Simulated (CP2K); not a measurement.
**PH2F (phosphinous fluoride(8ci,9ci)): GFN1-xTB**

What is the energy difference between two shapes of PH2F (phosphinous fluoride(8ci,9ci)) at GFN1-xTB? 

The calculation is run with CP2K 2026.2.

2 further runs of the same task are left out: 2 set aside as unsound or not needed.

## Step 1: The system as given

PH2F: 4 atoms, total charge 0, spin state singlet. SMILES: `FP`. The coordinates come from a GFN2-xTB relaxation.

Bond lengths: F1–P2 1.632 Å, P2–H3 1.406 Å, P2–H4 1.406 Å. Angles: F1–P2–H3 93.5°, F1–P2–H4 93.5°, H3–P2–H4 91.6°.

## Step 2: A single-point energy at GFN1-xTB

File molecule.inp:

```
&GLOBAL
  PROJECT molecule
  RUN_TYPE ENERGY
  PRINT_LEVEL MEDIUM
&END

&FORCE_EVAL
  METHOD QUICKSTEP
  &DFT
    CHARGE 0
    MULTIPLICITY 1
    &QS
      METHOD XTB
      EPS_DEFAULT 1.0E-10
      &XTB
        GFN_TYPE 1
        CHECK_ATOMIC_CHARGES F
      &END
    &END
    &POISSON
      PERIODIC NONE
      POISSON_SOLVER ANALYTIC
    &END
    &SCF
      SCF_GUESS ATOMIC
      EPS_SCF 1.0E-06
      MAX_SCF 30
      &OT ON
        MINIMIZER DIIS
        PRECONDITIONER FULL_SINGLE_INVERSE
      &END
      &OUTER_SCF
        EPS_SCF 1.0E-06
        MAX_SCF 5
      &END
    &END
    &PRINT
      &MOMENTS
        PERIODIC F
        REFERENCE COM
        MAX_MOMENT 1
      &END
      &MO_CUBES
        NLUMO 5
        NHOMO -1
        WRITE_CUBE F
      &END
      &HIRSHFELD OFF
      &END
    &END
  &END
  &SUBSYS
    &CELL
      ABC [angstrom] 18.2 17.5 17.3
      PERIODIC NONE
    &END
    &COORD
      UNIT bohr
      F      2.1931028     1.2639433    -0.4207664
      P     -0.1361170    -0.6974601    -0.9064449
      H     -1.9916013     1.0851941    -0.2448329
      H     -0.0653845    -1.6516773     1.5720632
    &END
    &TOPOLOGY
      &CENTER_COORDINATES
      &END
    &END
  &END
&END
```

Command:

```console
OMP_NUM_THREADS=1 cp2k.psmp molecule.inp > molecule.out
```

The program printed, cut to the lines that bear on the results:

```text
CP2K| version string:                                       CP2K version 2026.2
[...]
 GLOBAL| Method name                                                        CP2K
[...]
 GLOBAL| Run type                                                         ENERGY
[...]
                             - Atoms:                                          4
[...]
                             - Spherical basis functions:                     17
[...]
 Number of electrons:                                                         14
[...]
     1 OT DIIS     0.80E-01    0.0     0.18242300        -8.8275532533 -8.83E+00
[...]
    15 OT DIIS     0.80E-01    0.0     0.00000091        -8.8923758264 -2.14E-11
  *** SCF run converged in    15 steps ***
[...]
 TB_DIPOLE| Moment [Debye]         -1.35478680      -0.95446185      -0.00172342
 TB_DIPOLE| Derivative [a.u.]       0.00000000       0.00000000       0.00000000
[...]
 ENERGY| Total FORCE_EVAL ( QS ) energy [hartree]             -8.892375826429822
[...]
```

It took 0.67 s on 1 thread of Arm Neoverse N1, shared host; peak memory 0.15 GiB.

## Step 3: The distorted shape at the same level

File run.inp:

```
&global
 project run
 run_type ENERGY
 print_level MEDIUM
&end
&force_eval
 method Quickstep
 &dft
  &qs
   method XTB
   eps_default 1.0E-10
   &xtb
    gfn_type 1
    check_atomic_charges F
   &end
  &end
  # cluster boundary conditions
  &poisson
   periodic NONE
   poisson_solver ANALYTIC
  &end
  # self-consistent field
  &scf
   scf_guess ATOMIC
   eps_scf 1.0E-06
   max_scf 30
   &ot
    minimizer DIIS
    preconditioner FULL_SINGLE_INVERSE
   &end
   &outer_scf
    eps_scf 1.0E-06
    max_scf 5
   &end
  &end
  &print
   &moments
    periodic F
    reference COM
    max_moment 1
   &end
   &mo_cubes
    nlumo 5
    nhomo -1
    write_cube F
   &end
   &hirshfeld OFF
   &end
  &end
 &end
 # structure
 &subsys
  # box in angstrom
  &cell
   abc 18.3 17.5 17.3
   periodic NONE
  &end
  &coord
   UNIT bohr
   F      2.2326755     1.2242610    -0.4746557
   P     -0.1475593    -0.6363445    -0.9446665
   H     -2.0876201     1.0548905    -0.1911269
   H     -0.0421466    -1.6476843     1.5964841
  &end
  &topology
   &center_coordinates
   &end
  &end
 &end
&end
```

Command:

```console
OMP_NUM_THREADS=1 cp2k.psmp -i run.inp -o run.out
```

The program printed, cut to the lines that bear on the results:

```text
CP2K| version string:                                       CP2K version 2026.2
[...]
 GLOBAL| Method name                                                        CP2K
[...]
 GLOBAL| Run type                                                         ENERGY
[...]
                             - Atoms:                                          4
[...]
                             - Spherical basis functions:                     17
[...]
 Number of electrons:                                                         14
[...]
     1 OT DIIS     0.80E-01    0.0     0.18043990        -8.8278195339 -8.83E+00
[...]
    16 OT DIIS     0.80E-01    0.0     0.00000054        -8.8912684434 -8.36E-12
  *** SCF run converged in    16 steps ***
[...]
 TB_DIPOLE| Moment [Debye]         -1.31883379      -0.86413334      -0.04530550
 TB_DIPOLE| Derivative [a.u.]       0.00000000       0.00000000       0.00000000
[...]
 ENERGY| Total FORCE_EVAL ( QS ) energy [hartree]             -8.891268443398857
[...]
```

Wall time 0.67 s (1 thread of Arm Neoverse N1, shared host); peak memory 0.15 GiB.

## Step 4: Outcome

Level: GFN1-xTB.

```
                                                  quantity         value
                                 first shape: total energy   -8.89238 Eh
    first shape: dipole moment (from atomic charges alone)        1.66 D
                                  first shape: HOMO energy     -12.36 eV
                            first shape: dispersion energy  -1.43 kJ/mol
                             distorted shape: total energy   -8.89127 Eh
distorted shape: dipole moment (from atomic charges alone)        1.58 D
                              distorted shape: HOMO energy     -12.36 eV
                        distorted shape: dispersion energy  -1.43 kJ/mol
                    energy change with the atoms displaced      0.030 eV
```

**Reading.** With the atoms displaced the energy rises by 0.03 eV (0.7 kcal/mol). The first shape isn't relaxed at this level, so the change isn't measured from a minimum. The dipole (first shape) comes from point charges on the atoms alone, without atomic dipoles, so it is partial. The dipole (distorted shape) comes from point charges on the atoms alone, without atomic dipoles, so it is partial.
